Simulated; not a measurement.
Results at the PBE0-D4/def2-TZVP geometry: HOMO energy (PBE/def2-TZVPP) -5.50 eV; HOMO–LUMO gap (PBE0/def2-TZVPP) 6.42 eV; LUMO energy (B3LYP/def2-TZVPP) -0.58 eV.

Each molecule was computed in one conformer, which needn't be the lowest.

(1) Which molecule gave them?
A. `CC(=O)CC=O`
B. `C/C=C(\F)OC`
C. `C=C=C(O)CO`
D. `COC1C=CO1`

Answers

(1) C. The others give `COC1C=CO1`: -5.36, 6.90, 0.00; `C/C=C(\F)OC`: -5.40, 7.65, 0.74; `CC(=O)CC=O`: -5.89, 6.17, -1.57.

B3LYP here is the variant with VWN-RPA as its local correlation; programs differ in this.

Wall time of a run on species here: PBE0-D4/def2-TZVP vibrational analysis, 1.9 min. It ran on 4 threads of Intel Xeon 6975P-C. Shared host; development build.
